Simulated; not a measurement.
Stretching the C1–H2 bond in CH3 (SMILES [CH3]) (multiplicity 2 held, fragments rigid). Energies count from the point at 1.079 Å.
Geometry at that point (charge 0, multiplicity 2):
```xyz
4

C      0.0000     0.0000     0.0000
H      1.0691    -0.1456    -0.0023
H     -0.6606    -0.8531     0.0045
H     -0.4085     0.9987    -0.0022
```

Restricted levels (R-, RO-) in cc, def2 and unpolarised 6-31G sets keep to the state of the molecule at rest. Full CI gives the lowest state of the spin. Left out are points that failed, MP2 points that dive below the minimum, coupled-cluster points behind a jump of the amplitudes or a sharp parting from full CI or MRCI, small-basis points behind a change of solution, and semi-empirical points at long bonds. Curves can end on different states.

Cores are frozen in the correlated methods.

Programs: an electronic-structure code (Gaussian orbitals). Each number belongs to the level named beside it.

Energies in kcal/mol.

```json
[
 {"R (Å)": "0.863", "RO-SCS-MP2/6-31G": "33.1", "RO-CCSD(T)/6-31G": "33.9", "RO-CCSDT/6-31G": "33.9", "FCI/6-31G": "33.9"},
 {"R (Å)": "0.971", "RO-SCS-MP2/6-31G": "6.8", "RO-CCSD(T)/6-31G": "7.3", "RO-CCSDT/6-31G": "7.3", "FCI/6-31G": "7.3"},
 {"R (Å)": "1.079", "RO-SCS-MP2/6-31G": "0.0", "RO-CCSD(T)/6-31G": "0.0", "RO-CCSDT/6-31G": "0.0", "FCI/6-31G": "0.0"},
 {"R (Å)": "1.187", "RO-SCS-MP2/6-31G": "3.7", "RO-CCSD(T)/6-31G": "3.1", "RO-CCSDT/6-31G": "3.1", "FCI/6-31G": "3.1"},
 {"R (Å)": "1.295", "RO-SCS-MP2/6-31G": "13.0", "RO-CCSD(T)/6-31G": "11.6", "RO-CCSDT/6-31G": "11.6", "FCI/6-31G": "11.6"},
 {"R (Å)": "1.457", "RO-SCS-MP2/6-31G": "31.3", "RO-CCSD(T)/6-31G": "28.3", "RO-CCSDT/6-31G": "28.2", "FCI/6-31G": "28.2"},
 {"R (Å)": "1.619", "RO-SCS-MP2/6-31G": "50.8", "RO-CCSD(T)/6-31G": "45.5", "RO-CCSDT/6-31G": "45.3", "FCI/6-31G": "45.3"},
 {"R (Å)": "1.888", "RO-SCS-MP2/6-31G": "80.8", "RO-CCSD(T)/6-31G": "69.8", "RO-CCSDT/6-31G": "69.7", "FCI/6-31G": "69.6"},
 {"R (Å)": "2.158", "RO-SCS-MP2/6-31G": "105.2", "RO-CCSD(T)/6-31G": "86.3", "RO-CCSDT/6-31G": "86.3", "FCI/6-31G": "86.2"},
 {"R (Å)": "2.482", "RO-SCS-MP2/6-31G": "126.5", "RO-CCSD(T)/6-31G": "96.5", "RO-CCSDT/6-31G": "96.8", "FCI/6-31G": "96.8"},
 {"R (Å)": "2.913", "RO-SCS-MP2/6-31G": "141.8", "RO-CCSD(T)/6-31G": "left out", "RO-CCSDT/6-31G": "left out", "FCI/6-31G": "102.0"},
 {"R (Å)": "3.453", "RO-SCS-MP2/6-31G": "143.0", "RO-CCSD(T)/6-31G": "left out", "RO-CCSDT/6-31G": "left out", "FCI/6-31G": "103.5"}
]
```

Doubts at one or more of the structures used: a restricted determinant that unrestricted orbitals would lower (RO-SCS-MP2/6-31G, RO-CCSD(T)/6-31G, RO-CCSDT/6-31G); other coupled-cluster roots lie near (RO-CCSD(T)/6-31G, RO-CCSDT/6-31G); T1 above 0.05 (RO-CCSD(T)/6-31G, RO-CCSDT/6-31G).

The program is an electronic-structure code.
